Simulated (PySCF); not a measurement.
Species: [Mn(CN)4]2-, C4MnN4 (charge -2 and sextet state).
Bonds: N1–C2 (triple), C2–Mn3, Mn3–C4, C4–N5 (triple), Mn3–C6, C6–N7 (triple), Mn3–C8, C8–N9 (triple).

Method used: PySCF, PBE0-D3(BJ)/def2-SVP geometry optimisation, gas phase.

(1) How far are the bound atoms from Mn3?

(2) List the angles at Mn3.

(3) What is the shape at Mn3?

(4) What are the other bond lengths?

(5) Give some angles away from the centre.

## Answers

(1) 4 atoms: C4 2.181 Å, C2 2.182 Å, C6 2.182 Å, C8 2.183 Å. The nearest atom not counted as bound is N5, at 3.35 Å (others tie with it).

(2) 
```
    angle  degrees  distance of the outer atoms (Å)
C6–Mn3–C8    109.9                             3.57
C4–Mn3–C8    109.6                             3.57
C2–Mn3–C4    109.5                             3.56
C2–Mn3–C6    109.4                             3.56
C2–Mn3–C8    109.3                             3.56
C4–Mn3–C6    109.2                             3.56
```

(3) Tetrahedral: angles from 109.2° to 109.9°; τ4 = (360° − α − β)/141° = 1.00 with α and β the two widest (0 for a square, 1 for a tetrahedron).

(4) N1≡C2 and 3 like bonds 1.169 Å.

(5) N1–C2–Mn3 179.9°.

Charge -2, sextet. ⟨S²⟩ = 8.765 (exact for a sextet: 8.75). Whether so highly charged an anion holds all its electrons in the gas phase wasn't checked; a finite basis holds them in any case. The ion is multiply charged and computed without counter-ions or solvent. The geometry's basis has no diffuse functions, a weakness for an anion. No frequency check.

The run took 2.8 min of wall time on an x86-64 server with one thread, no GPU (shared host). These figures are those of the optimisation.

Caution for open-shell metal species: one SCF solution and one stationary point were followed, and a lower state or a bent or distorted shape isn't ruled out.
